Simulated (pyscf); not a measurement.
## Routes from Cl–InH–Cl + H₂S

Candidate steps break at most two bonds and form at most two. Each was searched with GFN2-xTB (tblite) first. Optimised with ωB97X-D3(BJ)/def2-SVP in PySCF. Energies: ωB97M-D3(BJ)/def2-TZVP, kcal/mol, from the separated reactants, singlet surface; ΔG‡ with ideal gas, 1 atm, RRHO with modes under 100 cm⁻¹ raised to 100, one conformer, R ln 2 for chiral ones without a mode under 150 cm⁻¹.

| products | type | ΔE‡ | ΔE | ΔG‡ 298 K | ΔG‡ 900 K | ν‡ (cm⁻¹) |
|---|---|---|---|---|---|---|
| HCl + HS–InH–Cl | four-centre exchange | 3.4 | +6.0 | – | – | 573i |
| HS–In(Cl)–Cl + H₂ | four-centre exchange | 19.1 | -13.1 | 29.1 | 50.4 | 1477i |

A dash marks a saddle under its separated products, where this table gives no free-energy barrier. Row 1: On the reactant side the descent ends in an adduct with a In–S contact, 18.4 kcal/mol under the separated species and 16.8 kcal/mol under the saddle at ωB97X-D3(BJ)/def2-TZVP. On the product side the descent ends in an adduct with a Cl–In contact, 9.1 kcal/mol under the separated species and 2.6 kcal/mol under the saddle at ωB97X-D3(BJ)/def2-TZVP. Row 2: On the reactant side the descent ends in an adduct with a In–S contact, 18.4 kcal/mol under the separated species and 32.3 kcal/mol under the saddle at ωB97X-D3(BJ)/def2-TZVP. 

Plain bond fissions and candidates not yet searched are not listed, and one of them may be faster. Each barrier is that of the saddle found; lower ones may exist. Elements past Kr carry the def2 core potentials, without spin-orbit coupling.
